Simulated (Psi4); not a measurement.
CH₄O, charge -1, doublet, at the geometry of the source list (a state made from the parent by changing its charge; the spin is typed, not shown lowest) (a gas-phase anion, which may not be bound at this level). Base run: MP2/6-31G* (Psi4 1.11).

Input for Psi4:
```
memory 2 GB

molecule {
-1 2
C    -0.36290000    0.00740000    0.01720000
O     0.90680000   -0.43770000   -0.39480000
H    -0.49680000   -0.09510000    1.09940000
H    -1.08980000   -0.62370000   -0.49020000
H    -0.53830000    1.05070000   -0.26620000
H     1.58100000    0.09850000    0.03460000
}

set {
  basis 6-31g*
  reference uhf
  freeze_core true
}

energy('mp2')
print_variables()
```

The base run was repeated with changes; each row names its change, and settings that it needs were set with it.

| change | basis functions | E (Eh) | MP2 correlation (Eh) |
|---|---|---|---|
| base | 38 | -115.15154 | -0.32373 |
| basis = STO-3G | 14 | -113.07690 | -0.07408 |
| basis = 3-21G | 26 | -114.36493 | -0.21733 |
| basis = def2-SVP | … | … | … |
| basis = 6-311G** | 60 | -115.30456 | -0.37707 |
| basis = 6-311++G** | … | … | … |
| basis = aug-pcseg-1 | 82 | -115.35103 | -0.35839 |
| basis = def2-TZVP | … | … | … |
| basis = pcseg-2 | 116 | -115.43240 | -0.43618 |
| basis = cc-pVTZ | 116 | … | … |
| basis = aug-cc-pVTZ | 184 | -115.50524 | -0.44114 |
| basis = def2-QZVPP | 234 | -115.47746 | -0.47422 |
| basis = def2-QZVP | 234 | -115.47746 | -0.47422 |

Task: Complete the blanks.

Result: 
- basis = def2-SVP, basis functions: 48
- basis = def2-SVP, E (Eh): -115.13646
- basis = def2-SVP, MP2 correlation (Eh): -0.35328
- basis = 6-311++G**, basis functions: 72
- basis = 6-311++G**, E (Eh): -115.41179
- basis = 6-311++G**, MP2 correlation (Eh): -0.37062
- basis = def2-TZVP, basis functions: 86
- basis = def2-TZVP, E (Eh): -115.39494
- basis = def2-TZVP, MP2 correlation (Eh): -0.43185
- basis = cc-pVTZ, E (Eh): -115.40287
- basis = cc-pVTZ, MP2 correlation (Eh): -0.44736

Totals compare only among sets that treat the same electrons; sets with core potentials leave the core out.

Open shells are given as the SCF converged; they aren't shown to be the lowest states, and a large step between rows can be another state.

A gas-phase anion may not be bound at this level; its values then depend on the basis.
